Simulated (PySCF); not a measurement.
**One shape, several levels: doublet C3H4O−**

We compute a comparison of 6 runs (U-r2SCAN/def2-SVPD, UBLYP/def2-SVPD, UM06-L/def2-SVPD, UPBE/def2-SVPD, USVWN5/def2-SVPD, UTPSS/def2-SVPD) of doublet C3H4O−. Input form: a Python script.

The results are computed with PySCF 2.14.0.

2 further runs of the same task are left out: 2 set aside as unsound or not needed.

**1. The structure to begin with**

The species is C3H4O− (8 atoms), meant as a doublet with charge -1. SMILES of the parent species: `C#CCO`. The shape is that of a PBE0-D4/def2-TZVP optimisation. This is one conformer, not always the lowest. That shape belongs to the parent species and isn't relaxed for this state.

Bond lengths: C1–C2 1.200 Å, C2–C3 1.458 Å, C3–O4 1.410 Å, C1–H5 1.064 Å, C3–H6 1.099 Å, C3–H7 1.093 Å, O4–H8 0.961 Å. Angles: C1–C2–C3 178.1°, C2–C3–O4 113.4°, C2–C1–H5 179.3°, C2–C3–H6 108.8°, C2–C3–H7 109.6°, O4–C3–H6 111.4°, O4–C3–H7 106.3°, C3–O4–H8 108.1°, H6–C3–H7 107.1°.

**2. A single-point energy at U-r2SCAN/def2-SVPD (run 1)**

Contents of start.xyz:

```xyz
8
C3H4O
C     -0.636000     1.383820    -1.088110
C     -0.111980     0.626580    -0.318250
C      0.516910    -0.328850     0.585990
O     -0.281560    -1.461500     0.847500
H     -1.103180     2.063540    -1.761060
H      1.495600    -0.613620     0.175390
H      0.700350     0.146860     1.552640
H     -0.580130    -1.816820     0.005890
```

Contents of job.py:

```python
from pyscf import gto, dft

system = gto.M(
    atom='start.xyz',
    charge=-1,
    verbose=3,
    spin=1,
    max_memory=1860,
    basis='def2-svpd',
)

calc0 = dft.UKS(system)
calc0.xc = 'r2scan'
calc0.conv_tol = 1e-10
calc0.grids.level = 5
calc0.kernel()
if not calc0.converged:
    calc0 = calc0.newton().run(calc0.mo_coeff, calc0.mo_occ)

etot = calc0.e_tot
print('E(%s) = %.9f' % ('R2SCAN', etot))
```

On the command line:

```bash
$ OMP_NUM_THREADS=1 python job.py
```

The log of the run:

```text
converged SCF energy = -191.556818151581  <S^2> = 0.75183524  2S+1 = 2.0018344
E(R2SCAN) = -191.556818152
```

Wall time 2.4 min (1 thread of Arm Neoverse V2, shared host); peak memory 0.69 GiB.

**3. The energy at UBLYP/def2-SVPD (run 2)**

Contents of mol.xyz:

```xyz
8
C3H4O
C     -0.636000     1.383820    -1.088110
C     -0.111980     0.626580    -0.318250
C      0.516910    -0.328850     0.585990
O     -0.281560    -1.461500     0.847500
H     -1.103180     2.063540    -1.761060
H      1.495600    -0.613620     0.175390
H      0.700350     0.146860     1.552640
H     -0.580130    -1.816820     0.005890
```

Contents of input.py:

```python
from pyscf import gto, dft

mol = gto.M(
    atom='mol.xyz',
    verbose=4,
    charge=-1,
    basis='def2-svpd',
    spin=1,
    max_memory=1860,
)

mf = dft.UKS(mol)
mf.xc = 'blyp'
mf.conv_tol = 1e-10
mf.grids.level = 5
mf.kernel()
if not mf.converged:
    mf = mf.newton().run(mf.mo_coeff, mf.mo_occ)

etot = mf.e_tot
print('E(%s) = %.9f' % ('BLYP', etot))
```

On the command line:

```bash
$ OMP_NUM_THREADS=1 python input.py
```

The log of the run:

```text
PySCF version 2.14.0

[... 59 lines left out ...]
WARN: HOMO -0.0756593756012793 >= LUMO -0.0756593756012807
[... 58 lines left out ...]
converged SCF energy = -191.615118195285  <S^2> = 0.7504194  2S+1 = 2.0004194
E(BLYP) = -191.615118195
```

Wall time 46 s (1 thread of Arm Neoverse V2, shared host); peak memory 0.63 GiB.

Runs 3 to 4 aren't shown in full; the table further down has their settings and results.

**4. A single-point energy at USVWN5/def2-SVPD (run 5)**

start.xyz is that of step 2.

Contents of calc.py:

```python
from pyscf import gto, dft

mol = gto.M(
    atom='start.xyz',
    verbose=3,
    max_memory=1860,
    spin=1,
    charge=-1,
    basis='def2-svpd',
)

mf = dft.UKS(mol, xc='svwn')
mf.grids.level = 5
mf.conv_tol = 1e-10
mf.kernel()
if not mf.converged:
    mf = mf.newton().run(mf.mo_coeff, mf.mo_occ)

e_final = mf.e_tot
print('E(%s) = %.9f' % ('SVWN5', e_final))
```

On the command line:

```bash
$ OMP_NUM_THREADS=1 python calc.py
```

The log of the run:

```text
converged SCF energy = -190.064024519189  <S^2> = 0.75042868  2S+1 = 2.0004286
E(SVWN5) = -190.064024519
```

Wall time 32 s (1 thread of Arm Neoverse V2, shared host); peak memory 0.43 GiB.

**5. The energy at UTPSS/def2-SVPD (run 6)**

Contents of input.py:

```python
from pyscf import gto, dft

system = gto.Mole()
system.atom = '''
C       -0.636000       1.383820      -1.088110
C       -0.111980       0.626580      -0.318250
C        0.516910      -0.328850       0.585990
O       -0.281560      -1.461500       0.847500
H       -1.103180       2.063540      -1.761060
H        1.495600      -0.613620       0.175390
H        0.700350       0.146860       1.552640
H       -0.580130      -1.816820       0.005890
'''
system.charge = -1
system.max_memory = 1860
system.verbose = 4
system.basis = 'def2-svpd'
system.spin = 1
system.build()

ks = dft.UKS(system)
ks.xc = 'tpss'
ks.conv_tol = 1e-10
ks.grids.level = 5
ks.kernel()
if not ks.converged:
    ks = ks.newton().run(ks.mo_coeff, ks.mo_occ)

etot = ks.e_tot
print('Final energy', etot)
```

On the command line:

```bash
$ OMP_NUM_THREADS=1 python input.py
```

The log of the run:

```text
PySCF version 2.14.0

[... 58 lines left out ...]
WARN: HOMO -0.0774887881478907 >= LUMO -0.0774887881478912
[... 70 lines left out ...]
converged SCF energy = -191.701264360224  <S^2> = 0.75072558  2S+1 = 2.0007254
Final energy -191.7012643602244
```

It took 2.4 min on 1 thread of Arm Neoverse V2, shared host; peak memory 0.69 GiB.

**6. Overview of the runs**

```
run               level  energy (Eh)  HOMO energy (eV)  LUMO energy (eV)   ⟨S²⟩  wall time
  1  U-r2SCAN/def2-SVPD  -191.556818              3.33              4.28  0.752    2.4 min
  2     UBLYP/def2-SVPD  -191.615118              3.40              3.77  0.750       46 s
  3    UM06-L/def2-SVPD  -191.627580              3.79              4.11  0.752    5.2 min
  4      UPBE/def2-SVPD  -191.445907              3.33              3.83  0.751       49 s
  5    USVWN5/def2-SVPD  -190.064025              3.20              3.61  0.750       32 s
  6     UTPSS/def2-SVPD  -191.701264              3.48              3.83  0.751    2.4 min
```

**7. What came out**

| quantity | value |
| --- | --- |
| run 6: total energy | -191.70126 Eh |
| run 6: HOMO energy (highest over α and β) | 3.48 eV |
| run 6: LUMO energy (lowest over α and β) | 3.83 eV |
| run 6: ⟨S²⟩ | 0.751 |

In words: Totals of different functionals can't be ranked against each other. In runs 1, 2, 3, 4, 5, 6 the HOMO lies above zero, so the outermost electron may be held by the basis alone. All runs together took 12 min, the longest 5.2 min.
